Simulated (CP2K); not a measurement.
# wB97X/6-31G(d) (spherical functions) run of C2H6O2 (ethylene glycol)

Aim: the energy change on altering one bond length of C2H6O2 (ethylene glycol) at wB97X/6-31G* (spherical functions), from 2 runs. 

The calculation is run with CP2K 2026.2.

2 further runs of the same task are left out: 2 that didn't finish.

### 1 Starting point

C2H6O2 has 10 atoms, charge 0, and is taken as a singlet. As SMILES, `OCCO`. The coordinates come from a PBE0-D4/def2-TZVP relaxation. This is a higher conformer, about 11 kJ/mol above the lowest found by a separate search.

Bond lengths: O1–C2 1.411 Å, C2–C3 1.514 Å, C3–O4 1.410 Å, O1–H5 0.959 Å, C2–H6 1.098 Å, C2–H7 1.101 Å, C3–H8 1.098 Å, C3–H9 1.092 Å, O4–H10 0.960 Å. Some angles: O1–C2–C3 107.6°, C2–C3–O4 111.8°, O1–C2–H6 112.0°, O1–C2–H7 111.2°, C3–C2–H6 109.0°, C3–C2–H7 109.3°, C2–O1–H5 108.9°, C2–C3–H8 109.3°, C2–C3–H9 109.4°, O4–C3–H8 112.0°.

### 2 A single-point energy at wB97X/6-31G(d) (spherical functions)

The input, molecule.xyz:

```xyz
10

O     -1.732000     0.054800    -0.233100
C     -0.380800     0.456800    -0.281400
C      0.425300    -0.548600     0.513500
O      1.797400    -0.224600     0.528400
H     -2.268700     0.718300    -0.670600
H     -0.233000     1.454800     0.151200
H     -0.009800     0.482600    -1.318200
H      0.244000    -1.555600     0.116200
H      0.091100    -0.540900     1.552900
H      2.149700    -0.348800    -0.356200
```

The input, gas.inp:

```
&GLOBAL
    PROJECT_NAME gas
    RUN_TYPE ENERGY
    PRINT_LEVEL MEDIUM
&END

&FORCE_EVAL
    METHOD Quickstep
    &DFT
        BASIS_SET_FILE_NAME ./6_31gs.basis
        POTENTIAL_FILE_NAME POTENTIAL
        CHARGE 0
        MULTIPLICITY 1
        &QS
            METHOD GAPW
            EPS_DEFAULT 1.0E-10
        &END
        &MGRID
            CUTOFF 280
            REL_CUTOFF 50
            NGRIDS 4
        &END
        &POISSON
            PERIODIC NONE
            POISSON_SOLVER MULTIPOLE
        &END
        &SCF
            SCF_GUESS ATOMIC
            EPS_SCF 1.0E-07
            MAX_SCF 80
            ADDED_MOS 10
            &DIAGONALIZATION
                ALGORITHM STANDARD
            &END
            &MIXING
                METHOD DIRECT_P_MIXING
                ALPHA 0.4
            &END
        &END
        &XC
            &XC_FUNCTIONAL
                &HYB_GGA_XC_WB97X
                &END
            &END
            &HF
                FRACTION 1.0
                &SCREENING
                    EPS_SCHWARZ 1.0E-10
                    SCREEN_ON_INITIAL_P F
                &END
                &INTERACTION_POTENTIAL
                    POTENTIAL_TYPE MIX_CL
                    SCALE_COULOMB 0.157706
                    SCALE_LONGRANGE 0.842294
                    OMEGA 0.3
                &END
                &MEMORY
                    MAX_MEMORY 1050
                &END
            &END
        &END
        &PRINT
            &MOMENTS
                PERIODIC F
                REFERENCE COM
                MAX_MOMENT 1
            &END
            &MO ON
                ENERGIES T
                OCCUPATION_NUMBERS T
                NDIGITS 6
                &EACH
                    QS_SCF 0
                &END
                ADD_LAST NUMERIC
            &END
            &LOWDIN ON
            &END
            &HIRSHFELD OFF
            &END
        &END
    &END
    &SUBSYS
        &CELL
            ABC [angstrom] 11.4 10 9.9
            PERIODIC NONE
        &END
        &TOPOLOGY
            COORD_FILE_NAME molecule.xyz
            COORD_FILE_FORMAT XYZ
            &CENTER_COORDINATES
            &END
        &END
        &KIND O
            BASIS_SET 6-31Gs
            POTENTIAL ALL
            LEBEDEV_GRID 194
            RADIAL_GRID 100
        &END
        &KIND C
            BASIS_SET 6-31Gs
            POTENTIAL ALL
            LEBEDEV_GRID 194
            RADIAL_GRID 100
        &END
        &KIND H
            BASIS_SET 6-31Gs
            POTENTIAL ALL
            LEBEDEV_GRID 194
            RADIAL_GRID 100
        &END
    &END
&END
```

Started as:

```console
$ OMP_NUM_THREADS=1 cp2k.psmp -i gas.inp > gas.out 2>&1
```

Output:

```text
CP2K| version string:                                       CP2K version 2026.2
[...]
 GLOBAL| Method name                                                        CP2K
[...]
 GLOBAL| Run type                                                         ENERGY
[...]
 DFT| Spin restricted Kohn-Sham (RKS) calculation                            RKS
 DFT| Multiplicity                                                             1
[...]
 DFT| Charge                                                                   0
[...]
 FUNCTIONAL| HYB_GGA_XC_WB97X:
[...]
 QS| Method:                                                                GAPW
[...]
 QS| Density cutoff [a.u.]:                                                140.0
[...]
 QS| Relative density cutoff [a.u.]:                                        25.0
[...]
                             - Atoms:                                         10
[...]
                             - Spherical basis functions:                     68
[...]
 Number of electrons:                                                         34
[...]
     1 P_Mix/Diag. 0.40E+00    2.1     0.48355341      -231.0238950181 -2.31E+02
[...]
    15 DIIS/Diag.  0.82E-07    0.8     0.00000005      -230.1710645494  1.42E-13
  *** SCF run converged in    15 steps ***
[...]
  Overlap energy of the core charge distribution:               0.00000313486548
  Self energy of the core charge distribution:               -212.50857744705584
  Core Hamiltonian energy:                                    -24.23443901919443
  Hartree energy:                                              68.41760792003326
  Exchange-correlation energy:                                 -7.75103071066374
  Hartree-Fock Exchange energy:                                -9.09901101205329
[...]
                     Mulliken Population Analysis
 #  Atom  Element  Kind  Atomic population                           Net charge
       1     O        1          8.645290                             -0.645290
       2     C        2          6.058612                             -0.058612
       3     C        2          6.057363                             -0.057363
       4     O        1          8.639606                             -0.639606
       5     H        3          0.585796                              0.414204
       6     H        3          0.854579                              0.145421
       7     H        3          0.883686                              0.116314
       8     H        3          0.853106                              0.146894
       9     H        3          0.827309                              0.172691
      10     H        3          0.594653                              0.405347
 # Total charge                             34.000000                 -0.000000
[...]
  Dipole moment [Debye]
    X= -0.4100169E+00 Y=  0.9379952E+00 Z= -0.2093850E+01  Total=      2.3306987
 ENERGY| Total FORCE_EVAL ( QS ) energy [hartree]           -230.171064549362683
[...]
```

Run time: 14 s. Hardware: 1 thread of Arm Neoverse V2, shared host; peak memory 0.64 GiB.

### 3 The distorted shape at the same level

The input, molecule.xyz:

```xyz
10

O     -1.843291     0.047061     0.077916
C     -0.492091     0.449061     0.029616
C      0.314009    -0.556339     0.824516
O      1.686109    -0.232339     0.839416
H     -2.379991     0.710561    -0.359584
H     -0.344291     1.447061     0.462216
H     -0.009800     0.482600    -1.318200
H      0.132709    -1.563339     0.427216
H     -0.020191    -0.548639     1.863916
H      2.038409    -0.356539    -0.045184
```

The input, molecule.inp:

```
&GLOBAL
 PROJECT_NAME molecule
 RUN_TYPE ENERGY
 PRINT_LEVEL MEDIUM
&END GLOBAL

&FORCE_EVAL
 METHOD QUICKSTEP
 &DFT
  BASIS_SET_FILE_NAME ./6_31gs.basis
  POTENTIAL_FILE_NAME POTENTIAL
  # Quickstep
  &QS
   METHOD GAPW
   EPS_DEFAULT 1.0E-10
  &END QS
  # plane-wave cutoff in Ry
  &MGRID
   CUTOFF 280
   REL_CUTOFF 50
   NGRIDS 4
  &END MGRID
  # no periodic images
  &POISSON
   PERIODIC NONE
   POISSON_SOLVER MULTIPOLE
  &END POISSON
  # SCF settings
  &SCF
   SCF_GUESS ATOMIC
   EPS_SCF 1.0E-07
   MAX_SCF 80
   ADDED_MOS 10
   &DIAGONALIZATION
    ALGORITHM STANDARD
   &END DIAGONALIZATION
   &MIXING
    METHOD DIRECT_P_MIXING
    ALPHA 0.4
   &END MIXING
  &END SCF
  &XC
   &XC_FUNCTIONAL
    &HYB_GGA_XC_WB97X
    &END HYB_GGA_XC_WB97X
   &END XC_FUNCTIONAL
   &HF
    FRACTION 1.0
    &SCREENING
     EPS_SCHWARZ 1.0E-10
    &END SCREENING
    &INTERACTION_POTENTIAL
     POTENTIAL_TYPE MIX_CL
     SCALE_COULOMB 0.157706
     SCALE_LONGRANGE 0.842294
     OMEGA 0.3
    &END INTERACTION_POTENTIAL
    &MEMORY
     MAX_MEMORY 1050
    &END MEMORY
   &END HF
  &END XC
  # extra output
  &PRINT
   &MOMENTS
    PERIODIC F
    REFERENCE COM
    MAX_MOMENT 1
   &END MOMENTS
   &MO ON
    ENERGIES T
    OCCUPATION_NUMBERS T
    NDIGITS 6
    &EACH
     QS_SCF 0
    &END EACH
    ADD_LAST NUMERIC
   &END MO
   &LOWDIN ON
   &END LOWDIN
   &HIRSHFELD OFF
   &END HIRSHFELD
  &END PRINT
 &END DFT
 &SUBSYS
  # vacuum box
  &CELL
   ABC 11.4 10 10.2
   PERIODIC NONE
  &END CELL
  &TOPOLOGY
   COORD_FILE_NAME molecule.xyz
   COORD_FILE_FORMAT XYZ
   &CENTER_COORDINATES
   &END CENTER_COORDINATES
  &END TOPOLOGY
  &KIND O
   BASIS_SET 6-31Gs
   POTENTIAL ALL
   LEBEDEV_GRID 194
   RADIAL_GRID 100
  &END KIND
  &KIND C
   BASIS_SET 6-31Gs
   POTENTIAL ALL
   LEBEDEV_GRID 194
   RADIAL_GRID 100
  &END KIND
  &KIND H
   BASIS_SET 6-31Gs
   POTENTIAL ALL
   LEBEDEV_GRID 194
   RADIAL_GRID 100
  &END KIND
 &END SUBSYS
&END FORCE_EVAL
```

Started as:

```console
$ OMP_NUM_THREADS=1 cp2k.psmp -i molecule.inp -o molecule.out
```

Output, shortened:

```text
CP2K| version string:                                       CP2K version 2026.2
[...]
 GLOBAL| Method name                                                        CP2K
[...]
 GLOBAL| Run type                                                         ENERGY
[...]
 DFT| Spin restricted Kohn-Sham (RKS) calculation                            RKS
 DFT| Multiplicity                                                             1
[...]
 DFT| Charge                                                                   0
[...]
 FUNCTIONAL| HYB_GGA_XC_WB97X:
[...]
 QS| Method:                                                                GAPW
[...]
 QS| Density cutoff [a.u.]:                                                140.0
[...]
 QS| Relative density cutoff [a.u.]:                                        25.0
[...]
                             - Atoms:                                         10
[...]
                             - Spherical basis functions:                     68
[...]
 Number of electrons:                                                         34
[...]
     1 P_Mix/Diag. 0.40E+00    2.2     0.48367411      -230.8416255781 -2.31E+02
[...]
    16 DIIS/Diag.  0.92E-07    0.9     0.00000003      -230.1366109241  2.27E-13
  *** SCF run converged in    16 steps ***
[...]
  Overlap energy of the core charge distribution:               0.00000248353098
  Self energy of the core charge distribution:               -212.50857744705584
  Core Hamiltonian energy:                                    -24.49154909009785
  Hartree energy:                                              68.63557308827730
  Exchange-correlation energy:                                 -7.67735939038071
  Hartree-Fock Exchange energy:                                -9.07204533769301
[...]
                     Mulliken Population Analysis
 #  Atom  Element  Kind  Atomic population                           Net charge
       1     O        1          8.625735                             -0.625735
       2     C        2          6.020031                             -0.020031
       3     C        2          6.046301                             -0.046301
       4     O        1          8.639319                             -0.639319
[...]
  Dipole moment [Debye]
    X= -0.6723485E+00 Y=  0.8744606E+00 Z= -0.1573160E+01  Total=      1.9213448
 ENERGY| Total FORCE_EVAL ( QS ) energy [hartree]           -230.136610924115558
[...]
```

It took 16 s on 1 thread of Arm Neoverse V2, shared host; peak memory 0.67 GiB.

### 4 Summary of results

At wB97X/6-31G* (spherical functions):

```
                                                         quantity          value
                                        first shape: total energy  -230.17106 Eh
                                       first shape: dipole moment         2.33 D
                                         first shape: HOMO energy      -10.11 eV
                                         first shape: LUMO energy        4.54 eV
                                       first shape: HOMO–LUMO gap       14.65 eV
                                    distorted shape: total energy  -230.13661 Eh
                                   distorted shape: dipole moment         1.92 D
                                     distorted shape: HOMO energy      -10.05 eV
                                     distorted shape: LUMO energy        3.85 eV
                                   distorted shape: HOMO–LUMO gap       13.91 eV
energy change with the C2–H7 bond stretched from 1.101 to 1.432 Å       0.938 eV
```

**Reading.** With the C2–H7 bond stretched from 1.101 to 1.432 Å the energy rises by 0.94 eV (90.5 kJ/mol). The first shape isn't relaxed at this level, so the change isn't measured from a minimum.
